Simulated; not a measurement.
Breaking the B2–F1 bond in BF3 (SMILES FB(F)F) (multiplicity 1 held, fragments rigid). Energies count from the point at 1.316 Å.
Geometry at that point (charge 0, multiplicity 1):
```xyz
4

F      1.181    -0.577     0.055
B      0.000     0.000     0.000
F     -1.090    -0.736    -0.051
F     -0.092     1.312    -0.005
```

Restricted levels (R-, RO-) in cc, def2 and unpolarised 6-31G sets keep to the state of the molecule at rest. Unrestricted levels (U-) break spin symmetry where that is lower. Curves can end on different states.

Frozen-core correlation.

Run with an electronic-structure code (Gaussian basis) for Hartree–Fock, density functionals and correlated methods. Each number belongs to the level named beside it.

Energies in kcal/mol.

```json
[
 {"R (Å)": "1.053", "U-HF/cc-pVDZ": "65.4", "U-MP2/cc-pVDZ": "73.6", "R-SCS-MP2/cc-pVDZ": "73.5", "U-CCSD/cc-pVDZ": "72.6"},
 {"R (Å)": "1.184", "U-HF/cc-pVDZ": "11.2", "U-MP2/cc-pVDZ": "14.9", "R-SCS-MP2/cc-pVDZ": "14.9", "U-CCSD/cc-pVDZ": "14.5"},
 {"R (Å)": "1.316", "U-HF/cc-pVDZ": "0.0", "U-MP2/cc-pVDZ": "0.0", "R-SCS-MP2/cc-pVDZ": "0.0", "U-CCSD/cc-pVDZ": "0.0"},
 {"R (Å)": "1.447", "U-HF/cc-pVDZ": "8.9", "U-MP2/cc-pVDZ": "5.7", "R-SCS-MP2/cc-pVDZ": "5.7", "U-CCSD/cc-pVDZ": "6.1"},
 {"R (Å)": "1.579", "U-HF/cc-pVDZ": "26.9", "U-MP2/cc-pVDZ": "20.9", "R-SCS-MP2/cc-pVDZ": "20.8", "U-CCSD/cc-pVDZ": "21.7"},
 {"R (Å)": "1.776", "U-HF/cc-pVDZ": "59.7", "U-MP2/cc-pVDZ": "49.9", "R-SCS-MP2/cc-pVDZ": "49.6", "U-CCSD/cc-pVDZ": "51.3"},
 {"R (Å)": "1.973", "U-HF/cc-pVDZ": "92.5", "U-MP2/cc-pVDZ": "79.5", "R-SCS-MP2/cc-pVDZ": "78.6", "U-CCSD/cc-pVDZ": "80.8"},
 {"R (Å)": "2.302", "U-HF/cc-pVDZ": "119.3", "U-MP2/cc-pVDZ": "144.8", "R-SCS-MP2/cc-pVDZ": "119.6", "U-CCSD/cc-pVDZ": "122.7"},
 {"R (Å)": "2.631", "U-HF/cc-pVDZ": "126.2", "U-MP2/cc-pVDZ": "161.4", "R-SCS-MP2/cc-pVDZ": "149.5", "U-CCSD/cc-pVDZ": "148.7"},
 {"R (Å)": "3.026", "U-HF/cc-pVDZ": "128.6", "U-MP2/cc-pVDZ": "167.1", "R-SCS-MP2/cc-pVDZ": "172.8", "U-CCSD/cc-pVDZ": "159.2"},
 {"R (Å)": "3.552", "U-HF/cc-pVDZ": "129.5", "U-MP2/cc-pVDZ": "169.1", "R-SCS-MP2/cc-pVDZ": "185.6", "U-CCSD/cc-pVDZ": "162.0"},
 {"R (Å)": "4.210", "U-HF/cc-pVDZ": "129.7", "U-MP2/cc-pVDZ": "169.6", "R-SCS-MP2/cc-pVDZ": "177.2", "U-CCSD/cc-pVDZ": "162.5"}
]
```

Doubts at one or more of the structures used: a spin-contaminated determinant (U-HF/cc-pVDZ, U-MP2/cc-pVDZ, U-CCSD/cc-pVDZ); a restricted determinant that unrestricted orbitals would lower (R-SCS-MP2/cc-pVDZ); T1 above 0.05 (U-CCSD/cc-pVDZ).

The program is a code for electronic structure.
